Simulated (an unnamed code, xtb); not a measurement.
## Two isomers of C3H4O2

Structure X: `O=C[C@@H]1CO1`, a singlet. Structure Y: `O=CCC=O`, a singlet. Both are isolated molecules in the gas phase, relaxed with PBE-D3(BJ)/def2-SVP; the shapes shown needn't be the lowest conformers.

X (Å):

| atom | x (Å) | y (Å) | z (Å) |
| --- | --- | --- | --- |
| C | -0.4320 | 2.1890 | -2.5773 |
| C | 0.7879 | 1.4131 | -2.1870 |
| C | 0.9730 | 1.0630 | -0.7534 |
| O | -1.0879 | 1.9739 | -3.5756 |
| O | 1.7114 | 2.1143 | -1.3431 |
| H | -0.6880 | 3.0084 | -1.8353 |
| H | 1.2182 | 0.7581 | -2.9683 |
| H | 0.2053 | 1.3612 | -0.0122 |
| H | 1.5297 | 0.1358 | -0.5172 |

Y (Å):

```xyz
9

C    -0.2403   -1.2969    1.8934
C    -0.6992   -0.3919    0.7507
C     0.3719    0.6042    0.3394
O    -0.5195   -2.4715    1.9768
O     0.9933    1.2727    1.1409
H     0.3897   -0.7633    2.6643
H    -1.0872   -0.9997   -0.0893
H    -1.5439    0.2066    1.1650
H     0.5736    0.6735   -0.7714
```

Runs give these differences E(Y) − E(X): GFN2-xTB −3.0 kcal/mol; HF/STO-3G −7.1 kcal/mol (at GFN2-xTB geometries); r2SCAN-D4/def2-SVP −20.4 kcal/mol (at GFN2-xTB geometries).

Problem. Estimate E(Y) − E(X) at the level CCSD(T)/def2-SVP + ΔMP2/def2-TZVPP.

Solution. Calculated at CCSD(T)/def2-SVP + ΔMP2/def2-TZVPP: E(Y) − E(X) = −20.5 kcal/mol, so structure Y lies lower.

Level by level:

| level | geometry | E(Y) − E(X) (kcal/mol) | departure from the last row (kcal/mol) | job, with rough time for the two |
| --- | --- | --- | --- | --- |
| GFN2-xTB | GFN2-xTB | −3.0 | +17.5 | optimisation |
| HF/STO-3G | GFN2-xTB | −7.1 | +13.4 | single point, 0.69 s |
| r2SCAN-D4/def2-SVP | GFN2-xTB | −20.4 | +0.1 | single point, 1.8 s |
| PBE-D3(BJ)/def2-SVP | PBE-D3(BJ)/def2-SVP | −19.9 | +0.6 | optimisation, 13 s |
| HF/def2-SVP | PBE-D3(BJ)/def2-SVP | −25.8 | −5.3 | part of the CCSD(T) run |
| MP2/def2-SVP | PBE-D3(BJ)/def2-SVP | −23.3 | −2.8 | part of the CCSD(T) run |
| CCSD(T)/def2-SVP | PBE-D3(BJ)/def2-SVP | −24.1 | −3.6 | single point |
| CCSD(T)/def2-SVP + ΔMP2/def2-TZVPP | PBE-D3(BJ)/def2-SVP | −20.5 |  | single point, 10 s |

As drawn, Y has 1 C=O in place of 2 C–O. Structure X has a 3-membered ring, Y no ring.

The levels shown agree on the order. The largest departure from CCSD(T)/def2-SVP + ΔMP2/def2-TZVPP is that of GFN2-xTB, 17.5 kcal/mol. The last row adds to CCSD(T) the change of the MP2 difference between the two basis sets, here +3.6 kcal/mol, a large step that makes the value less sure.

With harmonic frequencies from PBE-D3(BJ)/def2-SVP (ideal gas, rigid rotor, one conformer each, 298.15 K, 1 atm): on the last row, ΔE + ΔZPE = −21.4, ΔH = −20.9, ΔG = −22.4 kcal/mol.

The correlated steps freeze 5 core orbitals. Run with the unnamed code, xtb 6.7.1; the last row on 4 threads of Arm Neoverse V1 on a shared host.
